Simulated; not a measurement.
Input file:

```yaml
crystal:
  periodic: [false, false, false]
  atoms:
    - {symbol: Be, position_ang: [0.000000, 0.000000, 0.000000]}
    - {symbol: Mg, position_ang: [0.000000, 0.000000, 2.713100]}
basis:
  gaussian: {orbitals: aug-cc-pVDZ}
magnetization: {spin_polarized: true, initial_magnetization: 0}
correlation: {method: ccsdt_q, electrons: outside_noble_gas}
```

```sh
$ dft run in.yaml --threads 1 --pin off --events-out ev --progress --plain --max-ram 2393MiB
```

**Question.** Roughly how long does this take on 1 thread of Arm Neoverse V1, shared host, and how much host memory?

**Answer.** 13 s wall and 0.18 GiB.

```
842 factors; integrals over basis functions are off by at most 1.2e-7 eV
mean field evaluation 1: about -5827.6648 eV, gradient 1.8e0 eV
mean field evaluation 2: about -5827.6700 eV, gradient 1.8e0 eV
mean field evaluation 4: about -5827.7558 eV, gradient 2.1e-1 eV
mean field evaluation 8: about -5827.7574 eV, gradient 7.0e-7 eV
mean field evaluation 16: about -5827.9957 eV, gradient 1.2e0 eV
mean field evaluation 32: about -5828.0409 eV, gradient 1.6e-1 eV
mean field evaluation 64: about -5828.0455 eV, gradient 9.9e-3 eV
mean field evaluation 96: about -5828.0308 eV, gradient 3.0e-1 eV
mean field evaluation 128: about -5825.6279 eV, gradient 2.0e0 eV
mean field evaluation 160: about -5826.1454 eV, gradient 1.9e0 eV
...
mean field -5828.04547231 eV, -214.1767207162 hartree, gradient 1.3e-6 eV, S^2 0.706594; 11 other end points of the search recorded, 0 dependent functions left out
determinant -5828.04547231 eV, -214.1767207162 hartree, with singles and doubles -5829.98759038 eV, -214.2480922389 hartree
determinant -5826.72783344 eV, -214.1282983808 hartree, with singles and doubles -5828.34769524 eV, -214.1878272040 hartree
determinant -5825.81002598 eV, -214.0945695790 hartree, with singles and doubles -5828.24049049 eV, -214.1838875023 hartree
determinant -5827.75741531 eV, -214.1661348169 hartree, with singles and doubles -5830.10165039 eV, -214.2522838669 hartree
6 core orbitals not correlated: weight in the atoms' cores, before any rotation towards them, 1.000 or more for the frozen orbitals, at most 0.000 for the correlated occupied ones
reference -5828.04547231 eV, -214.1767207162 hartree; 2, 2 occupied and 42, 42 virtual orbitals, 842 factors
second order -1.03778885 eV of doubles, -0.00000000 eV of singles
...
cycle  12  -2.11608636 eV  change    1.2e-4 eV  update   1.9e-4
cycle  13  -2.11624392 eV  change   -1.6e-4 eV  update   9.5e-5
cycle  14  -2.11616704 eV  change    7.7e-5 eV  update   5.2e-5
cycle  15  -2.11615700 eV  change    1.0e-5 eV  update   2.1e-5
cycle  16  -2.11616808 eV  change   -1.1e-5 eV  update   9.8e-6
cycle  17  -2.11616761 eV  change    4.8e-7 eV  update   5.1e-6
cycle  18  -2.11616483 eV  change    2.8e-6 eV  update   1.9e-6
cycle  19  -2.11616097 eV  change    3.9e-6 eV  update   9.4e-7
cycle  20  -2.11615993 eV  change    1.0e-6 eV  update   3.8e-7
cycle  21  -2.11615988 eV  change    5.2e-8 eV  update   1.9e-7
perturbative correction -0.00833187 eV, -0.0003061906 hartree
Total energy: -5830.16996405 eV, -214.2547943479 hartree
```

The determinant's ⟨S²⟩ is 0.71 against 0.00 for a pure state. The T1 diagnostic is 0.183.

For the same geometry and basis full CI lies 3.0 meV lower.
